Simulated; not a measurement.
## Molecular dynamics of F2H2Si

Input file:

```yaml
crystal:
  periodic: [false, false, false]
  atoms:
    - { symbol: Si, position_ang: [-0.175321, -0.162613, -0.133273] }
    - { symbol: F, position_ang: [0.871987, 0.041891, 1.108715] }
    - { symbol: H, position_ang: [0.646961, -0.54766, -1.350975] }
    - { symbol: H, position_ang: [-0.994416, 1.03361, -0.305763] }
    - { symbol: F, position_ang: [-1.280446, -1.279475, 0.34551] }
basis:
  gaussian: { orbitals: "6-31G*" }
hamiltonian:
  xc: b3lyp
  dispersion: d4
md:
  timestep: 0.5
  n_steps: 166
  ensemble: nvt_nose_hoover
  temperature: 200.0
  initial_velocities: maxwell_boltzmann
  seed: 999061
```

Command:

```bash
$ dft run input.yaml --threads 1 --pin off --max-ram 2048MiB --backend cpu --events-out ev --progress --plain --runs-dir out
```

It goes on from the last frame of an earlier run, with new velocities.

Output, in part (one step line in 2, the closing report, with atoms numbered from 0):

```
md step     0: t =     0.00 fs  T =   200.0 K  F+E_penalty+E_count = -13346.87902758 eV  E_kin = 0.077556 eV  conserved = -13346.80147158 eV  (22 SCF iters)
md step     2: t =     1.00 fs  T =   188.5 K  F+E_penalty+E_count = -13346.87451410 eV  E_kin = 0.073104 eV  conserved = -13346.80141017 eV  (21 SCF iters)
md step     4: t =     2.00 fs  T =   194.1 K  F+E_penalty+E_count = -13346.87668501 eV  E_kin = 0.075270 eV  conserved = -13346.80141619 eV  (21 SCF iters)
md step     6: t =     3.00 fs  T =   215.6 K  F+E_penalty+E_count = -13346.88510526 eV  E_kin = 0.083613 eV  conserved = -13346.80149505 eV  (20 SCF iters)
md step     8: t =     4.00 fs  T =   241.0 K  F+E_penalty+E_count = -13346.89502910 eV  E_kin = 0.093441 eV  conserved = -13346.80159065 eV  (22 SCF iters)
md step    10: t =     5.00 fs  T =   255.7 K  F+E_penalty+E_count = -13346.90078588 eV  E_kin = 0.099159 eV  conserved = -13346.80162534 eV  (21 SCF iters)
md step    12: t =     6.00 fs  T =   254.8 K  F+E_penalty+E_count = -13346.90037648 eV  E_kin = 0.098799 eV  conserved = -13346.80156669 eV  (21 SCF iters)
md step    14: t =     7.00 fs  T =   247.2 K  F+E_penalty+E_count = -13346.89734466 eV  E_kin = 0.095858 eV  conserved = -13346.80146150 eV  (22 SCF iters)
md step    16: t =     8.00 fs  T =   248.9 K  F+E_penalty+E_count = -13346.89798090 eV  E_kin = 0.096538 eV  conserved = -13346.80139913 eV  (21 SCF iters)
md step    18: t =     9.00 fs  T =   269.6 K  F+E_penalty+E_count = -13346.90603693 eV  E_kin = 0.104536 eV  conserved = -13346.80143206 eV  (21 SCF iters)
md step    20: t =    10.00 fs  T =   304.2 K  F+E_penalty+E_count = -13346.91960039 eV  E_kin = 0.117964 eV  conserved = -13346.80153250 eV  (23 SCF iters)
md step    22: t =    11.00 fs  T =   337.4 K  F+E_penalty+E_count = -13346.93263853 eV  E_kin = 0.130852 eV  conserved = -13346.80162918 eV  (22 SCF iters)
md step    24: t =    12.00 fs  T =   354.1 K  F+E_penalty+E_count = -13346.93921790 eV  E_kin = 0.137317 eV  conserved = -13346.80166880 eV  (21 SCF iters)
md step    26: t =    13.00 fs  T =   347.8 K  F+E_penalty+E_count = -13346.93682526 eV  E_kin = 0.134856 eV  conserved = -13346.80164005 eV  (21 SCF iters)
md step    28: t =    14.00 fs  T =   322.8 K  F+E_penalty+E_count = -13346.92718893 eV  E_kin = 0.125183 eV  conserved = -13346.80156446 eV  (22 SCF iters)
md step    30: t =    15.00 fs  T =   291.2 K  F+E_penalty+E_count = -13346.91495550 eV  E_kin = 0.112913 eV  conserved = -13346.80148420 eV  (21 SCF iters)
md step    32: t =    16.00 fs  T =   265.3 K  F+E_penalty+E_count = -13346.90500865 eV  E_kin = 0.102887 eV  conserved = -13346.80144808 eV  (20 SCF iters)
md step    34: t =    17.00 fs  T =   250.8 K  F+E_penalty+E_count = -13346.89952107 eV  E_kin = 0.097253 eV  conserved = -13346.80147988 eV  (21 SCF iters)
md step    36: t =    18.00 fs  T =   242.7 K  F+E_penalty+E_count = -13346.89657068 eV  E_kin = 0.094114 eV  conserved = -13346.80155378 eV  (20 SCF iters)
md step    38: t =    19.00 fs  T =   229.8 K  F+E_penalty+E_count = -13346.89175292 eV  E_kin = 0.089130 eV  conserved = -13346.80160593 eV  (20 SCF iters)
md step    40: t =    20.00 fs  T =   204.5 K  F+E_penalty+E_count = -13346.88201920 eV  E_kin = 0.079313 eV  conserved = -13346.80158235 eV  (20 SCF iters)
md step    42: t =    21.00 fs  T =   170.6 K  F+E_penalty+E_count = -13346.86885976 eV  E_kin = 0.066157 eV  conserved = -13346.80148585 eV  (20 SCF iters)
md step    44: t =    22.00 fs  T =   142.9 K  F+E_penalty+E_count = -13346.85808141 eV  E_kin = 0.055407 eV  conserved = -13346.80138117 eV  (20 SCF iters)
md step    46: t =    23.00 fs  T =   137.3 K  F+E_penalty+E_count = -13346.85594501 eV  E_kin = 0.053242 eV  conserved = -13346.80134506 eV  (21 SCF iters)
md step    48: t =    24.00 fs  T =   159.3 K  F+E_penalty+E_count = -13346.86460550 eV  E_kin = 0.061781 eV  conserved = -13346.80140166 eV  (21 SCF iters)
md step    50: t =    25.00 fs  T =   200.2 K  F+E_penalty+E_count = -13346.88064593 eV  E_kin = 0.077640 eV  conserved = -13346.80150622 eV  (20 SCF iters)
md step    52: t =    26.00 fs  T =   243.6 K  F+E_penalty+E_count = -13346.89764071 eV  E_kin = 0.094454 eV  conserved = -13346.80159206 eV  (21 SCF iters)
md step    54: t =    27.00 fs  T =   275.6 K  F+E_penalty+E_count = -13346.91019560 eV  E_kin = 0.106866 eV  conserved = -13346.80161814 eV  (21 SCF iters)
md step    56: t =    28.00 fs  T =   291.7 K  F+E_penalty+E_count = -13346.91654790 eV  E_kin = 0.113117 eV  conserved = -13346.80158324 eV  (22 SCF iters)
md step    58: t =    29.00 fs  T =   297.0 K  F+E_penalty+E_count = -13346.91869875 eV  E_kin = 0.115180 eV  conserved = -13346.80151861 eV  (22 SCF iters)
md step    60: t =    30.00 fs  T =   301.3 K  F+E_penalty+E_count = -13346.92047338 eV  E_kin = 0.116835 eV  conserved = -13346.80147286 eV  (22 SCF iters)
md step    62: t =    31.00 fs  T =   311.2 K  F+E_penalty+E_count = -13346.92452624 eV  E_kin = 0.120693 eV  conserved = -13346.80148558 eV  (22 SCF iters)
md step    64: t =    32.00 fs  T =   324.6 K  F+E_penalty+E_count = -13346.92999889 eV  E_kin = 0.125893 eV  conserved = -13346.80155533 eV  (21 SCF iters)
md step    66: t =    33.00 fs  T =   330.8 K  F+E_penalty+E_count = -13346.93268106 eV  E_kin = 0.128270 eV  conserved = -13346.80163306 eV  (23 SCF iters)
md step    68: t =    34.00 fs  T =   318.0 K  F+E_penalty+E_count = -13346.92797510 eV  E_kin = 0.123300 eV  conserved = -13346.80165535 eV  (22 SCF iters)
md step    70: t =    35.00 fs  T =   283.2 K  F+E_penalty+E_count = -13346.91465584 eV  E_kin = 0.109804 eV  conserved = -13346.80159375 eV  (21 SCF iters)
md step    72: t =    36.00 fs  T =   236.1 K  F+E_penalty+E_count = -13346.89652380 eV  E_kin = 0.091570 eV  conserved = -13346.80148099 eV  (21 SCF iters)
md step    74: t =    37.00 fs  T =   194.4 K  F+E_penalty+E_count = -13346.88041459 eV  E_kin = 0.075371 eV  conserved = -13346.80139038 eV  (21 SCF iters)
md step    76: t =    38.00 fs  T =   171.8 K  F+E_penalty+E_count = -13346.87182331 eV  E_kin = 0.066638 eV  conserved = -13346.80137839 eV  (20 SCF iters)
md step    78: t =    39.00 fs  T =   170.7 K  F+E_penalty+E_count = -13346.87157524 eV  E_kin = 0.066188 eV  conserved = -13346.80143816 eV  (21 SCF iters)
md step    80: t =    40.00 fs  T =   181.9 K  F+E_penalty+E_count = -13346.87615777 eV  E_kin = 0.070548 eV  conserved = -13346.80151456 eV  (21 SCF iters)
md step    82: t =    41.00 fs  T =   193.9 K  F+E_penalty+E_count = -13346.88098531 eV  E_kin = 0.075182 eV  conserved = -13346.80155277 eV  (21 SCF iters)
md step    84: t =    42.00 fs  T =   200.6 K  F+E_penalty+E_count = -13346.88373303 eV  E_kin = 0.077787 eV  conserved = -13346.80153272 eV  (21 SCF iters)
md step    86: t =    43.00 fs  T =   205.2 K  F+E_penalty+E_count = -13346.88561638 eV  E_kin = 0.079560 eV  conserved = -13346.80147396 eV  (22 SCF iters)
md step    88: t =    44.00 fs  T =   216.6 K  F+E_penalty+E_count = -13346.89019010 eV  E_kin = 0.084007 eV  conserved = -13346.80142488 eV  (23 SCF iters)
md step    90: t =    45.00 fs  T =   242.4 K  F+E_penalty+E_count = -13346.90038699 eV  E_kin = 0.094000 eV  conserved = -13346.80143507 eV  (20 SCF iters)
md step    92: t =    46.00 fs  T =   280.7 K  F+E_penalty+E_count = -13346.91553440 eV  E_kin = 0.108838 eV  conserved = -13346.80151796 eV  (22 SCF iters)
md step    94: t =    47.00 fs  T =   318.6 K  F+E_penalty+E_count = -13346.93064301 eV  E_kin = 0.123563 eV  conserved = -13346.80163077 eV  (21 SCF iters)
md step    96: t =    48.00 fs  T =   339.2 K  F+E_penalty+E_count = -13346.93899891 eV  E_kin = 0.131531 eV  conserved = -13346.80170264 eV  (22 SCF iters)
md step    98: t =    49.00 fs  T =   331.7 K  F+E_penalty+E_count = -13346.93642567 eV  E_kin = 0.128634 eV  conserved = -13346.80168594 eV  (21 SCF iters)
md step   100: t =    50.00 fs  T =   299.3 K  F+E_penalty+E_count = -13346.92409356 eV  E_kin = 0.116057 eV  conserved = -13346.80159273 eV  (21 SCF iters)
md step   102: t =    51.00 fs  T =   256.6 K  F+E_penalty+E_count = -13346.90775741 eV  E_kin = 0.099519 eV  conserved = -13346.80148677 eV  (21 SCF iters)
md step   104: t =    52.00 fs  T =   220.5 K  F+E_penalty+E_count = -13346.89395449 eV  E_kin = 0.085499 eV  conserved = -13346.80143304 eV  (20 SCF iters)
md step   106: t =    53.00 fs  T =   199.6 K  F+E_penalty+E_count = -13346.88610188 eV  E_kin = 0.077390 eV  conserved = -13346.80144840 eV  (21 SCF iters)
md step   108: t =    54.00 fs  T =   192.0 K  F+E_penalty+E_count = -13346.88343874 eV  E_kin = 0.074451 eV  conserved = -13346.80149772 eV  (20 SCF iters)
md step   110: t =    55.00 fs  T =   190.4 K  F+E_penalty+E_count = -13346.88307612 eV  E_kin = 0.073832 eV  conserved = -13346.80153213 eV  (20 SCF iters)
md step   112: t =    56.00 fs  T =   189.5 K  F+E_penalty+E_count = -13346.88293715 eV  E_kin = 0.073479 eV  conserved = -13346.80152508 eV  (19 SCF iters)
md step   114: t =    57.00 fs  T =   190.4 K  F+E_penalty+E_count = -13346.88346460 eV  E_kin = 0.073830 eV  conserved = -13346.80147988 eV  (21 SCF iters)
md step   116: t =    58.00 fs  T =   200.1 K  F+E_penalty+E_count = -13346.88741959 eV  E_kin = 0.077610 eV  conserved = -13346.80142684 eV  (20 SCF iters)
md step   118: t =    59.00 fs  T =   226.7 K  F+E_penalty+E_count = -13346.89795527 eV  E_kin = 0.087909 eV  conserved = -13346.80141268 eV  (20 SCF iters)
md step   120: t =    60.00 fs  T =   271.7 K  F+E_penalty+E_count = -13346.91577019 eV  E_kin = 0.105368 eV  conserved = -13346.80147090 eV  (21 SCF iters)
md step   122: t =    61.00 fs  T =   325.7 K  F+E_penalty+E_count = -13346.93717367 eV  E_kin = 0.126287 eV  conserved = -13346.80158714 eV  (21 SCF iters)
md step   124: t =    62.00 fs  T =   370.3 K  F+E_penalty+E_count = -13346.95503172 eV  E_kin = 0.143582 eV  conserved = -13346.80169937 eV  (21 SCF iters)
md step   126: t =    63.00 fs  T =   388.2 K  F+E_penalty+E_count = -13346.96254354 eV  E_kin = 0.150533 eV  conserved = -13346.80173982 eV  (21 SCF iters)
md step   128: t =    64.00 fs  T =   373.3 K  F+E_penalty+E_count = -13346.95726995 eV  E_kin = 0.144760 eV  conserved = -13346.80168673 eV  (22 SCF iters)
md step   130: t =    65.00 fs  T =   333.9 K  F+E_penalty+E_count = -13346.94241111 eV  E_kin = 0.129468 eV  conserved = -13346.80158083 eV  (21 SCF iters)
md step   132: t =    66.00 fs  T =   286.3 K  F+E_penalty+E_count = -13346.92436445 eV  E_kin = 0.111017 eV  conserved = -13346.80149396 eV  (20 SCF iters)
md step   134: t =    67.00 fs  T =   244.1 K  F+E_penalty+E_count = -13346.90841550 eV  E_kin = 0.094658 eV  conserved = -13346.80147401 eV  (23 SCF iters)
md step   136: t =    68.00 fs  T =   210.7 K  F+E_penalty+E_count = -13346.89586608 eV  E_kin = 0.081695 eV  conserved = -13346.80151122 eV  (20 SCF iters)
md step   138: t =    69.00 fs  T =   180.5 K  F+E_penalty+E_count = -13346.88454591 eV  E_kin = 0.070002 eV  conserved = -13346.80155730 eV  (20 SCF iters)
md step   140: t =    70.00 fs  T =   146.7 K  F+E_penalty+E_count = -13346.87171833 eV  E_kin = 0.056891 eV  conserved = -13346.80156552 eV  (21 SCF iters)
md step   142: t =    71.00 fs  T =   108.2 K  F+E_penalty+E_count = -13346.85695511 eV  E_kin = 0.041963 eV  conserved = -13346.80151733 eV  (20 SCF iters)
md step   144: t =    72.00 fs  T =    72.9 K  F+E_penalty+E_count = -13346.84330261 eV  E_kin = 0.028251 eV  conserved = -13346.80142893 eV  (21 SCF iters)
md step   146: t =    73.00 fs  T =    54.5 K  F+E_penalty+E_count = -13346.83621708 eV  E_kin = 0.021145 eV  conserved = -13346.80134870 eV  (20 SCF iters)
md step   148: t =    74.00 fs  T =    65.5 K  F+E_penalty+E_count = -13346.84055249 eV  E_kin = 0.025405 eV  conserved = -13346.80133351 eV  (21 SCF iters)
md step   150: t =    75.00 fs  T =   107.8 K  F+E_penalty+E_count = -13346.85713835 eV  E_kin = 0.041790 eV  conserved = -13346.80140557 eV  (20 SCF iters)
md step   152: t =    76.00 fs  T =   169.9 K  F+E_penalty+E_count = -13346.88156240 eV  E_kin = 0.065888 eV  conserved = -13346.80152429 eV  (21 SCF iters)
md step   154: t =    77.00 fs  T =   233.5 K  F+E_penalty+E_count = -13346.90662042 eV  E_kin = 0.090550 eV  conserved = -13346.80161596 eV  (22 SCF iters)
md step   156: t =    78.00 fs  T =   284.3 K  F+E_penalty+E_count = -13346.92673679 eV  E_kin = 0.110253 eV  conserved = -13346.80163204 eV  (22 SCF iters)
md step   158: t =    79.00 fs  T =   319.6 K  F+E_penalty+E_count = -13346.94083990 eV  E_kin = 0.123925 eV  conserved = -13346.80158690 eV  (21 SCF iters)
md step   160: t =    80.00 fs  T =   345.9 K  F+E_penalty+E_count = -13346.95154033 eV  E_kin = 0.134128 eV  conserved = -13346.80154095 eV  (21 SCF iters)
md step   162: t =    81.00 fs  T =   370.2 K  F+E_penalty+E_count = -13346.96158405 eV  E_kin = 0.143557 eV  conserved = -13346.80154661 eV  (21 SCF iters)
md step   164: t =    82.00 fs  T =   391.8 K  F+E_penalty+E_count = -13346.97071641 eV  E_kin = 0.151949 eV  conserved = -13346.80160664 eV  (21 SCF iters)
md step   166: t =    83.00 fs  T =   401.9 K  F+E_penalty+E_count = -13346.97544677 eV  E_kin = 0.155861 eV  conserved = -13346.80168024 eV  (23 SCF iters)
Total energy: -13346.97564092 eV, -490.4923078988 hartree
Atom 0 at    -0.176698    -0.161985    -0.122377 Å, force    -0.871656     0.434566     0.258911 eV/Å
Atom 1 at     0.846244     0.027963     1.092129 Å, force     0.117987     0.012846    -0.059679 eV/Å
Atom 2 at     0.543020    -0.577565    -1.336129 Å, force     0.094979    -0.204759    -0.036163 eV/Å
Atom 3 at    -0.936789     1.120452    -0.347997 Å, force     0.314523    -0.386490     0.098167 eV/Å
Atom 4 at    -1.250210    -1.269497     0.347442 Å, force     0.344167     0.143838    -0.261235 eV/Å
Dipole moment:     0.040186     0.126330    -0.282343 e Å
```

All steps were run. The conserved energy stayed within 0.054 meV per atom of its start (net change -0.042 meV per atom), so the integration is sound. The mean temperature of the second half is 23 % above the set value. A run of 0.083 ps of so small a system gives no equilibrium averages.

The same pairs are bonded in the first frame and the last. Pairs count as bonded within 1.25 times the sum of covalent radii (0.12 Å more for H–H).

Last frame:

```xyz
5
Properties=species:S:1:pos:R:3
Si -0.177 -0.162 -0.122
F 0.846 0.028 1.092
H 0.543 -0.578 -1.336
H -0.937 1.121 -0.348
F -1.250 -1.270 0.347
```

Run time: 3.4 min on 1 thread of AMD EPYC 7B13 (Zen 3), with other jobs on the host, peak memory 0.11 GiB.
